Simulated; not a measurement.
Program: an electronic-structure code.

input.yaml

```yaml
crystal:
  periodic: [false, false, false]
  atoms:
    - { symbol: C, position_ang: [1.498925, 0.351562, -1.368372] }
    - { symbol: C, position_ang: [0.324158, 0.794945, -0.8629] }
    - { symbol: C, position_ang: [-0.461201, 0.143896, 0.222852] }
    - { symbol: C, position_ang: [-1.633012, 0.655749, 0.673598] }
    - { symbol: C, position_ang: [0.088081, -1.17644, 0.862885] }
    - { symbol: F, position_ang: [-0.767912, -1.667694, 1.867956] }
    - { symbol: H, position_ang: [2.015671, 0.895988, -2.174683] }
    - { symbol: H, position_ang: [1.992803, -0.563599, -1.00535] }
    - { symbol: H, position_ang: [-0.122481, 1.722131, -1.269707] }
    - { symbol: H, position_ang: [-2.069638, 1.580062, 0.263527] }
    - { symbol: H, position_ang: [-2.182028, 0.140302, 1.479742] }
    - { symbol: H, position_ang: [1.115704, -0.969997, 1.280992] }
    - { symbol: H, position_ang: [0.221329, -1.941605, 0.04426] }
basis:
  gaussian: { orbitals: STO-3G }
hamiltonian:
  xc: pbe
neb:
  order_check: false
  images: 7
  f_tol: 0.05
  max_iterations: 8
  initial_path: idpp
  final_atoms:
    - { symbol: C, position_ang: [1.49969432, 0.35294807, -1.36801104] }
    - { symbol: C, position_ang: [0.32447764, 0.79568157, -0.86277272] }
    - { symbol: C, position_ang: [-0.46135253, 0.14357543, 0.22209714] }
    - { symbol: C, position_ang: [-1.63371294, 0.65446862, 0.67227892] }
    - { symbol: C, position_ang: [0.08800901, -1.17713475, 0.86289036] }
    - { symbol: F, position_ang: [-0.76464076, -1.66137732, 1.8742632] }
    - { symbol: H, position_ang: [2.01743669, 0.89839008, -2.17298034] }
    - { symbol: H, position_ang: [1.99290903, -0.56262893, -1.00538831] }
    - { symbol: H, position_ang: [-0.12167282, 1.72354862, -1.26868969] }
    - { symbol: H, position_ang: [-2.18221489, 0.13844726, 1.47834162] }
    - { symbol: H, position_ang: [-2.07083344, 1.57833021, 0.26203919] }
    - { symbol: H, position_ang: [1.11868065, -0.97338505, 1.27459435] }
    - { symbol: H, position_ang: [0.21361905, -1.94556382, 0.04613733] }
  relax_end_points: true
```

Launched with:

```bash
$ dft run input.yaml --threads 1 --pin off --max-ram 2048MiB --backend cpu --events-out ev --progress --plain --runs-dir out
```

**Question.** Does this input run?

**Answer.** The program refused the input.

```
Error: invalid value for `basis.gaussian`: such a run doesn't read neb.relax_end_points; remove what it names
```

The PBE/STO-3G path search behind this (13 atoms in its input) lasted 0.02 s of wall time on one thread of Arm Neoverse V2. The host was shared, so the time is rough. The program was a development build.
